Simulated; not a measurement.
Spectroscopic constants of HF, closed-shell singlet (the spin of the measured ground state).

D_e counts from the fitted minimum to each atom's lowest state at the same level, without counterpoise. The singlet is restricted.

Frozen-core correlation. CBS(a, b) extrapolates the correlation energy as X⁻³ and adds the Hartree–Fock energy of set b.

The values were computed with Gaussian orbitals. Each number belongs to the level named beside it.

| level | bond energy D_e (kcal/mol) |
|---|---|
| SVWN5/def2-TZVPP | … |
| B97M-V/def2-TZVPP | 136.73 |
| B3LYP/def2-TZVPP | 138.32 |
| wB97X-V/def2-TZVPP | 137.72 |
| wB97M-V/def2-TZVPP | 138.89 |
| B2PLYP/def2-TZVPP | 138.30 |
| CCSD(T)/aug-cc-pVTZ | 139.26 |
| CCSD(T)/def2-QZVPP | 140.35 |
| CCSD(T)/CBS(aug-cc-pVQZ, aug-cc-pV5Z) | 141.49 |

Problem. Complete the blanks.

Solution. 
- SVWN5/def2-TZVPP, bond energy D_e (kcal/mol): 161.20
